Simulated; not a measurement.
**Nudged elastic band run: BClFH₃**

The input (input.yaml):

```yaml
crystal:
  periodic: [false, false, false]
  atoms:
    - { symbol: B, position_ang: [-0.00798, 0.312172, -0.063326] }
    - { symbol: F, position_ang: [-0.010558, 0.557531, 1.248013] }
    - { symbol: H, position_ang: [1.053329, 0.26871, -0.6169] }
    - { symbol: H, position_ang: [-1.068701, 0.202332, -0.608807] }
    - { symbol: Cl, position_ang: [0.093238, -2.615337, 0.912302] }
    - { symbol: H, position_ang: [0.077973, -1.840107, 1.94032] }
basis:
  gaussian: { orbitals: "6-31G*" }
hamiltonian:
  xc: r2scan
neb:
  order_check: false
  images: 7
  f_tol: 0.05
  max_iterations: 60
  optimiser: fire
  climbing: immediate
  final_atoms:
    - { symbol: B, position_ang: [0.01567674, -0.40823824, -0.1741478] }
    - { symbol: F, position_ang: [0.00918465, 0.10988773, 1.7195447] }
    - { symbol: H, position_ang: [1.04930033, 0.10513872, -0.46454375] }
    - { symbol: H, position_ang: [-1.05206408, 0.03715934, -0.45315812] }
    - { symbol: Cl, position_ang: [0.07503377, -2.19361645, 0.10233141] }
    - { symbol: H, position_ang: [0.04016959, -0.7650301, 2.08157556] }
  initial_path:
    images:
      - { positions_ang: [[-0.00798, 0.312172, -0.063326], [-0.010558, 0.557531, 1.248013], [1.053329, 0.26871, -0.6169], [-1.068701, 0.202332, -0.608807], [0.093238, -2.615337, 0.912302], [0.077973, -1.840107, 1.94032]] }
      - { positions_ang: [[-0.00643096, 0.23652321, -0.04476322], [-0.00790374, 0.41185842, 1.35615045], [1.04701071, 0.20765528, -0.6089326], [-1.05975994, 0.15660267, -0.60232054], [0.09349486, -2.47443236, 0.84652212], [0.07089008, -1.65290622, 1.86494579]] }
      - { positions_ang: [[-0.00488193, 0.16087442, -0.02620044], [-0.00524948, 0.26618585, 1.46428791], [1.04069242, 0.14660056, -0.6009652], [-1.05081888, 0.11087333, -0.59583408], [0.09375172, -2.33352772, 0.78074224], [0.06380715, -1.46570544, 1.78957157]] }
      - { positions_ang: [[-0.00333289, 0.08522563, -0.00763766], [-0.00259522, 0.12051327, 1.57242536], [1.03437413, 0.08554583, -0.59299781], [-1.04187782, 0.065144, -0.58934762], [0.09400858, -2.19262308, 0.71496237], [0.05672423, -1.27850466, 1.71419736]] }
      - { positions_ang: [[-0.00178386, 0.00957684, 0.01092513], [5.904e-05, -0.0251593, 1.68056281], [1.02805584, 0.02449111, -0.58503041], [-1.03293676, 0.01941467, -0.58286116], [0.09426544, -2.05171844, 0.64918249], [0.0496413, -1.09130388, 1.63882314]] }
      - { positions_ang: [[0.00258129, -0.09487693, -0.03534311], [0.00234044, 0.00860246, 1.69030828], [1.03336697, 0.04465301, -0.55490874], [-1.03771859, 0.02385083, -0.5504354], [0.08945752, -2.08719294, 0.51246972], [0.04727337, -1.00973544, 1.74951125]] }
      - { positions_ang: [[0.00694644, -0.1993307, -0.08161134], [0.00462184, 0.04236422, 1.70005375], [1.03867809, 0.06481492, -0.52478708], [-1.04250042, 0.028287, -0.51800964], [0.0846496, -2.12266744, 0.37575695], [0.04490545, -0.92816699, 1.86019935]] }
      - { positions_ang: [[0.01131159, -0.30378447, -0.12787957], [0.00690324, 0.07612598, 1.70979923], [1.04398921, 0.08497682, -0.49466541], [-1.04728225, 0.03272317, -0.48558388], [0.07984169, -2.15814195, 0.23904418], [0.04253752, -0.84659855, 1.97088746]] }
      - { positions_ang: [[0.01567674, -0.40823824, -0.1741478], [0.00918465, 0.10988773, 1.7195447], [1.04930033, 0.10513872, -0.46454375], [-1.05206408, 0.03715934, -0.45315812], [0.07503377, -2.19361645, 0.10233141], [0.04016959, -0.7650301, 2.08157556]] }
```

Command:

```bash
$ dft run input.yaml --threads 1 --pin off --max-ram 2048MiB --backend cpu --events-out ev --progress --plain --runs-dir out
```

Output, in part (warnings, iteration lines, the closing report on the highest movable image, with atoms numbered from 0):

```
NEB end point (image 0): max|allowed force component| = 4.884e-3 eV/Å (the criterion of neb.relax_end_points is 1.000e-2)
NEB end point (image 8): max|allowed force component| = 2.103e-2 eV/Å (the criterion of neb.relax_end_points is 1.000e-2)
NEB iter   1: max|band force component| = 5.544e0 eV/Å  barrier→ = 2.0098 eV  barrier← = 1.5322 eV  CI = image 4  Δτ_max = 0.0803 Å  (219 SCF iters)
NEB iter   2: max|band force component| = 2.299e0 eV/Å  barrier→ = 1.3378 eV  barrier← = 0.8602 eV  CI = image 4  Δτ_max = 0.1158 Å  (191 SCF iters)
NEB iter   3: max|band force component| = 3.374e0 eV/Å  barrier→ = 1.0349 eV  barrier← = 0.5573 eV  CI = image 4  Δτ_max = 0.0122 Å  (193 SCF iters)
NEB iter   4: max|band force component| = 2.246e0 eV/Å  barrier→ = 1.0127 eV  barrier← = 0.5351 eV  CI = image 4  Δτ_max = 0.0201 Å  (193 SCF iters)
NEB iter   5: max|band force component| = 1.419e0 eV/Å  barrier→ = 0.9726 eV  barrier← = 0.4950 eV  CI = image 4  Δτ_max = 0.0210 Å  (200 SCF iters)
NEB iter   6: max|band force component| = 1.075e0 eV/Å  barrier→ = 0.9229 eV  barrier← = 0.4453 eV  CI = image 4  Δτ_max = 0.0040 Å  (198 SCF iters)
NEB iter   7: max|band force component| = 9.987e-1 eV/Å  barrier→ = 0.9132 eV  barrier← = 0.4356 eV  CI = image 4  Δτ_max = 0.0078 Å  (173 SCF iters)
NEB iter   8: max|band force component| = 8.513e-1 eV/Å  barrier→ = 0.8959 eV  barrier← = 0.4183 eV  CI = image 4  Δτ_max = 0.0110 Å  (188 SCF iters)
NEB iter   9: max|band force component| = 6.462e-1 eV/Å  barrier→ = 0.8751 eV  barrier← = 0.3975 eV  CI = image 4  Δτ_max = 0.0026 Å  (191 SCF iters)
NEB iter  10: max|band force component| = 6.057e-1 eV/Å  barrier→ = 0.8708 eV  barrier← = 0.3932 eV  CI = image 4  Δτ_max = 0.0050 Å  (151 SCF iters)
NEB iter  11: max|band force component| = 5.521e-1 eV/Å  barrier→ = 0.8630 eV  barrier← = 0.3854 eV  CI = image 4  Δτ_max = 0.0073 Å  (191 SCF iters)
NEB iter  12: max|band force component| = 4.786e-1 eV/Å  barrier→ = 0.8532 eV  barrier← = 0.3756 eV  CI = image 4  Δτ_max = 0.0092 Å  (188 SCF iters)
NEB iter  13: max|band force component| = 4.016e-1 eV/Å  barrier→ = 0.8431 eV  barrier← = 0.3655 eV  CI = image 4  Δτ_max = 0.0106 Å  (188 SCF iters)
NEB iter  14: max|band force component| = 3.584e-1 eV/Å  barrier→ = 0.8345 eV  barrier← = 0.3569 eV  CI = image 4  Δτ_max = 0.0114 Å  (191 SCF iters)
NEB iter  15: max|band force component| = 3.199e-1 eV/Å  barrier→ = 0.8281 eV  barrier← = 0.3505 eV  CI = image 4  Δτ_max = 0.0132 Å  (193 SCF iters)
NEB iter  16: max|band force component| = 2.812e-1 eV/Å  barrier→ = 0.8240 eV  barrier← = 0.3464 eV  CI = image 4  Δτ_max = 0.0161 Å  (193 SCF iters)
NEB iter  17: max|band force component| = 2.312e-1 eV/Å  barrier→ = 0.8222 eV  barrier← = 0.3446 eV  CI = image 4  Δτ_max = 0.0188 Å  (193 SCF iters)
NEB iter  18: max|band force component| = 2.558e-1 eV/Å  barrier→ = 0.8216 eV  barrier← = 0.3440 eV  CI = image 4  Δτ_max = 0.0016 Å  (197 SCF iters)
NEB iter  19: max|band force component| = 2.310e-1 eV/Å  barrier→ = 0.8205 eV  barrier← = 0.3429 eV  CI = image 4  Δτ_max = 0.0031 Å  (147 SCF iters)
NEB iter  20: max|band force component| = 1.855e-1 eV/Å  barrier→ = 0.8187 eV  barrier← = 0.3411 eV  CI = image 4  Δτ_max = 0.0043 Å  (160 SCF iters)
NEB iter  21: max|band force component| = 1.283e-1 eV/Å  barrier→ = 0.8169 eV  barrier← = 0.3393 eV  CI = image 4  Δτ_max = 0.0050 Å  (175 SCF iters)
NEB iter  22: max|band force component| = 1.050e-1 eV/Å  barrier→ = 0.8157 eV  barrier← = 0.3381 eV  CI = image 4  Δτ_max = 0.0052 Å  (175 SCF iters)
NEB iter  23: max|band force component| = 1.076e-1 eV/Å  barrier→ = 0.8154 eV  barrier← = 0.3378 eV  CI = image 4  Δτ_max = 0.0007 Å  (183 SCF iters)
NEB iter  24: max|band force component| = 1.060e-1 eV/Å  barrier→ = 0.8154 eV  barrier← = 0.3378 eV  CI = image 4  Δτ_max = 0.0014 Å  (130 SCF iters)
NEB iter  25: max|band force component| = 1.031e-1 eV/Å  barrier→ = 0.8153 eV  barrier← = 0.3377 eV  CI = image 4  Δτ_max = 0.0020 Å  (137 SCF iters)
NEB iter  26: max|band force component| = 9.910e-2 eV/Å  barrier→ = 0.8153 eV  barrier← = 0.3377 eV  CI = image 4  Δτ_max = 0.0027 Å  (154 SCF iters)
NEB iter  27: max|band force component| = 9.427e-2 eV/Å  barrier→ = 0.8152 eV  barrier← = 0.3376 eV  CI = image 4  Δτ_max = 0.0033 Å  (150 SCF iters)
NEB iter  28: max|band force component| = 8.870e-2 eV/Å  barrier→ = 0.8152 eV  barrier← = 0.3376 eV  CI = image 4  Δτ_max = 0.0039 Å  (154 SCF iters)
NEB iter  29: max|band force component| = 8.227e-2 eV/Å  barrier→ = 0.8151 eV  barrier← = 0.3375 eV  CI = image 4  Δτ_max = 0.0050 Å  (153 SCF iters)
NEB iter  30: max|band force component| = 7.402e-2 eV/Å  barrier→ = 0.8151 eV  barrier← = 0.3375 eV  CI = image 4  Δτ_max = 0.0063 Å  (159 SCF iters)
NEB iter  31: max|band force component| = 6.399e-2 eV/Å  barrier→ = 0.8151 eV  barrier← = 0.3375 eV  CI = image 4  Δτ_max = 0.0078 Å  (160 SCF iters)
NEB iter  32: max|band force component| = 5.333e-2 eV/Å  barrier→ = 0.8150 eV  barrier← = 0.3374 eV  CI = image 4  Δτ_max = 0.0006 Å  (177 SCF iters)
NEB iter  33: max|band force component| = 5.294e-2 eV/Å  barrier→ = 0.8150 eV  barrier← = 0.3374 eV  CI = image 4  Δτ_max = 0.0012 Å  (129 SCF iters)
NEB iter  34: max|band force component| = 5.171e-2 eV/Å  barrier→ = 0.8150 eV  barrier← = 0.3374 eV  CI = image 4  Δτ_max = 0.0018 Å  (128 SCF iters)
NEB iter  35: max|band force component| = 4.914e-2 eV/Å  barrier→ = 0.8150 eV  barrier← = 0.3374 eV  CI = image 4  Δτ_max = 0.0000 Å  (311 SCF iters)
Total energy: -15961.50003845 eV, -586.5743073198 hartree
Atom 0 at     0.010214    -0.178899     0.031281 Å, force     0.000863     0.002806    -0.004629 eV/Å
Atom 1 at     0.005606     0.147661     1.535260 Å, force     0.001419     0.005601     0.003439 eV/Å
Atom 2 at     1.056122     0.094893    -0.463556 Å, force     0.001610     0.004171    -0.004214 eV/Å
Atom 3 at    -1.053225     0.031833    -0.457269 Å, force    -0.000763     0.000667    -0.000381 eV/Å
Atom 4 at     0.073076    -2.157084     0.546387 Å, force     0.000421    -0.005300     0.003756 eV/Å
Atom 5 at     0.045508    -1.053103     1.619499 Å, force    -0.003550    -0.007945     0.002030 eV/Å
Dipole moment:     0.000713     0.011681     0.172750 e Å
```

The run converged. Another band between the same ends (7 images) ends at a top of the same energy, where a vibrational analysis finds 1 clearly imaginary mode. The orbitals stay closed-shell, which can raise the energy where a bond breaks towards radicals; this wasn't checked here.

Final band (atoms are numbered from 1 in the order of the input):

```csv
image,path coordinate (Å),energy (kJ/mol),B1–F2 (Å),Cl5–H6 (Å),B1–Cl5 (Å)
0,0.00,0.0,1.33,1.29,3.09
1,0.34,2.3,1.34,1.29,2.86
2,0.69,13.7,1.36,1.30,2.59
3,1.03,46.6,1.41,1.34,2.28
4,1.37,78.6,1.54,1.54,2.05
5,1.57,68.8,1.64,1.74,1.95
6,1.77,55.4,1.75,1.96,1.88
7,1.98,48.1,1.85,2.20,1.83
8,2.18,46.1,1.96,2.44,1.81
```

The run took 6.9 min on 1 thread of Arm Neoverse V2, with other jobs on the host, peak memory 0.11 GiB.
